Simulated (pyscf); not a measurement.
Four-centre exchange: PH₃ + germylene (GeH₂) [singlet] -> H₂P–GeH: [singlet] + hydrogen (H₂)

Gas phase, singlet surface, charge 0. Bonds broken: P1–H2, Ge5–H6. Bonds formed: P1–Ge5, H2–H6. Structures and frequencies: ωB97X-D3(BJ)/def2-SVP in PySCF.

Transition state (Å):

```xyz
7

P     -1.6143    -0.8038     0.3603
H     -0.6003     0.5987     0.5095
H     -1.0657    -1.8878    -0.3705
H     -2.6740    -0.5090    -0.5362
Ge    -0.0363     0.5958    -1.2027
H      0.0071     1.5055     0.2328
H      1.1652    -0.2505    -0.5979
```

One imaginary mode, 1271i cm⁻¹; descent along it reached the two sides named, in the forms told below.

```tsv
bond	change	reactant side (Å)	saddle	product side
P1–H2	breaks	1.435	1.737	3.1
Ge5–H6	breaks	1.593	1.700	2.262
P1–Ge5	forms	3.1	2.6	2.344
H2–H6	forms	2.265	1.126	0.772
```

Electronic energies relative to the separated reactants (kcal/mol):

```
level                   barrier  reaction energy  reverse barrier
----------------------  -------  ---------------  ---------------
ωB97X-D3(BJ)/def2-TZVP      6.9            -12.7             19.5
PBE/def2-TZVP              -0.9            -12.5             11.6
r²SCAN/def2-TZVP            0.1            -12.6             12.7
B3LYP-D3(BJ)/def2-TZVP      7.0            -10.4             17.4
PBE0-D3(BJ)/def2-TZVP       1.6            -11.4             13.0
M06-2X/def2-TZVP            9.0            -10.7             19.8
ωB97M-D3(BJ)/def2-TZVP     10.0             -7.6             17.6
HF/def2-TZVP               31.3             -1.5             32.8
```

With ωB97M-D3(BJ)/def2-TZVP energies and thermal terms (ideal gas, 1 atm, RRHO with modes under 100 cm⁻¹ raised to 100, one conformer, R ln 2 for chiral ones without a mode under 150 cm⁻¹), in kcal/mol:

```tsv
T (K)	ΔH‡	ΔG‡	ΔH	ΔG
298	10.0	19.6	-8.1	-7.1
600	10.2	29.3	-6.8	-6.6
900	10.9	38.7	-6.0	-6.7
1200	11.6	47.9	-5.5	-7.0
```

On the reactant side the descent ends in a complex, 7.8 kcal/mol under the separated species and 14.7 kcal/mol under the saddle at ωB97X-D3(BJ)/def2-TZVP. At PBE the saddle lies under the separated reactants, which points to a path from their complex (located at ωB97X-D3(BJ) alone). One saddle was located; it need not be the lowest between these sides. Elements up to Kr have no core potential and no relativistic terms here.
